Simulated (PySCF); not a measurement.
The group X on NC-X is varied. All species are isolated molecules in the gas phase. Strings in code marks are SMILES.

Delta-SCF ions had no search for a lower state. Excitations are Tamm–Dancoff values on a coarser integration grid. The basis has no diffuse functions, so Rydberg states are missing or too high.

A: X = vinyl (`C=CC#N`)
B: X = siloxy (`C(O[SiH3])#N`)
C: X = ethyl (`CCC#N`)
D: X = methylthio (`CSC#N`)

Order them by HOMO–LUMO gap (lowest first) at the level PBE-D3(BJ)/def2-TZVP // B3LYP-D3(BJ)/def2-TZVP in PySCF.

D (4.58 eV), A (4.65 eV), B (5.48 eV), C (7.53 eV)
